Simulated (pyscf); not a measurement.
5 gas-phase steps of one pattern: substitution at O on the doublet surface, H–O broken and O–Si/Ge/Sn formed. Structures and frequencies: ωB97X-D3(BJ)/def2-SVP in PySCF. Electronic energies in eV, from the separated reactants; ΔE‡ at ωB97M-D3(BJ)/def2-TZVP, beside the barrier at PBE/def2-TZVP on the same structures. Rows were drawn at random from the steps of this pattern with a verified saddle, stable references and no exit in the data more than 5 kcal/mol lower.

```csv
row,step,ΔE‡(PBE),ΔE‡
1,F–Si•(F)–F (SMILES F[Si](F)F) + H₂O (SMILES O) → HO–Si(F)(F)–F (SMILES O[Si](F)(F)F) + H• (SMILES [H]),0.37,0.62
2,F–SiH•–F (SMILES F[SiH]F) + H₂O (SMILES O) → HO–SiH(F)–F (SMILES O[SiH](F)F) + H• (SMILES [H]),0.40,0.66
3,Cl–SiH•–Cl (SMILES Cl[SiH]Cl) + H₂O (SMILES O) → HO–SiH(Cl)–Cl (SMILES O[SiH](Cl)Cl) + H• (SMILES [H]),0.55,0.86
4,F–Ge•(F)–F (SMILES [F][Ge]([F])[F]) + H₂O (SMILES O) → HO–Ge(F)(F)–F (SMILES [OH][Ge]([F])([F])[F]) + H• (SMILES [H]),1.05,?
5,[O=Sn–OH]• (SMILES [O]=[Sn][OH]) + H₂O (SMILES O) → O=Sn(OH)–OH (SMILES [O]=[Sn]([OH])[OH]) + H• (SMILES [H]),1.83,2.58
```

Q: From a straight line through the complete rows, estimate the missing barrier and say how far the line can be trusted.

A: Over the 4 complete rows the means are +0.79 (ΔE‡(PBE)) and 1.18 (ΔE‡); least squares gives b = 1.34 and a = 0.12 eV, with all residuals below 0.01 eV. For row 4: 0.12 + 1.34 × (+1.05) = 1.53 eV. The computed barrier is 1.43 eV, 0.10 under the line. The small residuals overstate how far the line can be trusted: rows 1 to 3 lie close together, so row 5 alone all but fixes the slope, and no complete row lies near row 4 or contains Ge. The miss for row 4 is far larger than the residuals. Each barrier is that of the saddle found. Elements up to Kr have no core potential and no relativistic terms here. Elements past Kr carry the def2 core potentials, without spin-orbit coupling.
